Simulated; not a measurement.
`OC(Cl)CF` and `C=CC(O)Cl` differ in one atom or group.

PBE0-D4/def2-TZVP geometries, multiplicity 1. Each molecule was computed in one conformer, which needn't be the lowest.

```csv
property,`OC(Cl)CF`
size of the dipole moment (PBE/def2-TZVPP) / D,2.04
"ideal-gas entropy at 298 K and 1 bar (rigid rotor, harmonic PBE0-D4/def2-TZVP) / J/(mol·K)",315
size of the dipole moment (B3LYP/def2-TZVPP) / D,2.13
LUMO energy (PBE0/def2-TZVPP) / eV,0.63
LUMO energy (ωB97M-V/def2-TZVPP) / eV,2.63
HOMO energy (ωB97M-V/def2-TZVPP) / eV,-10.95
```

Q: What does the change do to each property? (An estimate is asked.)

A: The calculation gave: 
| property | `C=CC(O)Cl` | shift |
| --- | --- | --- |
| size of the dipole moment (PBE/def2-TZVPP) / D | 2.05 | 0.01 |
| ideal-gas entropy at 298 K and 1 bar (rigid rotor, harmonic PBE0-D4/def2-TZVP) / J/(mol·K) | 317 | 2 |
| size of the dipole moment (B3LYP/def2-TZVPP) / D | 2.12 | -0.01 |
| LUMO energy (PBE0/def2-TZVPP) / eV | -0.43 | -1.06 |
| LUMO energy (ωB97M-V/def2-TZVPP) / eV | 1.65 | -0.98 |
| HOMO energy (ωB97M-V/def2-TZVPP) / eV | -10.40 | 0.55 |

With PBE0 the HOMO rises by 0.48 eV and the LUMO falls by 1.06 eV, so the gap narrows by about 1.54 eV. PBE moves the HOMO by 0.29 eV and ωB97M-V by 0.55 eV. The zero-point energy changes by 30.9 kJ/mol with +3 modes. Dipoles are sizes alone; their direction can turn.

Positive LUMOs are unbound, so they and the gaps depend on the basis.

B3LYP here is the variant with VWN-RPA as its local correlation; programs differ in this.

Wall times of runs on species here (9 to 10 atoms): PBE0-D4/def2-TZVPP single point (2 runs), 1.6 to 1.8 s each; B97M-V/def2-TZVPP single point (2 runs), 4.2 to 4.8 s each; wB97M-V/def2-TZVPP single point (2 runs), 4.8 to 6 s each; PBE0-D4/def2-TZVP relaxation (2 runs), 16 to 20 s each; PBE0-D4/def2-TZVP vibrational analysis (2 runs), 72 to 91 s each. They ran on 4 threads of Intel Xeon Platinum 8581C or Intel Xeon at 2.8 GHz. The hosts were shared, so the times are rough. The program was a development build.
